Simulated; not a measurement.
Input file:

```yaml
crystal:
  periodic: [false, false, false]
  atoms:
    - {symbol: Al, position_ang: [0.000000, -0.120114, 0.000000]}
    - {symbol: H, position_ang: [0.000000, 1.607661, -1.827129]}
    - {symbol: H, position_ang: [0.000000, 1.607662, 1.827128]}
basis:
  gaussian: {orbitals: def2-SVPD, point_charges: [{charge: -1.00, position_ang: [4.120, 0.149, 0.530]}]}
total_charge: -1
correlation: {method: sc_nevpt2, electrons: all, active_space: {window: {electrons: 2, orbitals: 8}, states: [{multiplicity: 1, weights: [1, 1, 0.5]}], root: 2}}
accuracy: high
output: {forces: true}
```

```sh
$ dft run in.yaml --threads 1 --pin off --events-out ev --progress --plain --max-ram 2393MiB
```

(1) Roughly how long does this take on 1 thread of Arm Neoverse V1, shared host, and how much host memory?

```
704 factors; integrals over basis functions are off by at most 2.8e-9 eV
mean field evaluation 1: about -6604.9605 eV, gradient 1.0e1 eV
mean field evaluation 2: about -6604.9614 eV, gradient 1.0e1 eV
mean field evaluation 4: about -6605.9791 eV, gradient 8.5e-1 eV
mean field evaluation 8: about -6605.9895 eV, gradient 1.1e-3 eV
mean field -6605.98952304 eV, -242.7656372714 hartree, gradient 4.0e-8 eV, S^2 0.000000; 0 other end points of the search recorded, 0 dependent functions left out
reference -6605.98952304 eV, -242.7656372714 hartree; 8, 8 occupied and 32, 32 virtual orbitals, 704 factors
state -6606.77719972 eV, -242.7945838554 hartree
state -6604.07630866 eV, -242.6953279396 hartree
state -6603.18986540 eV, -242.6627517506 hartree
state -6606.77719972 eV, -242.7945838554 hartree; corrected -6608.62980425 eV, -242.8626658158 hartree
state -6604.07630866 eV, -242.6953279396 hartree; corrected -6606.12655492 eV, -242.7706730999 hartree
state -6603.18986540 eV, -242.6627517506 hartree; corrected -6605.21223350 eV, -242.7370724075 hartree
the calculation of the forces begins
Total energy: -6605.21223350 eV, -242.7370724075 hartree
Atom 0 at     0.000000    -0.120114     0.000000 Å, force    -0.154027     0.399966    -0.775203 eV/Å
Atom 1 at     0.000000     1.607661    -1.827129 Å, force    -0.056109    -0.542305     0.410864 eV/Å
Atom 2 at     0.000000     1.607662     1.827128 Å, force     0.015678     0.146592     0.307488 eV/Å
Dipole moment:     0.370957    -0.162498     0.596184 e Å
```

Natural occupations, averaged over the states: 1.3199 0.4002 0.2026 0.0698 0.0028 0.0023 0.0022 0.0002.

Forces (eV/Å):
```
Al  -0.154  0.400 -0.775
H   -0.056 -0.542  0.411
H    0.016  0.147  0.307
```

Answers

(1) 2.7 s wall and 0.23 GiB.
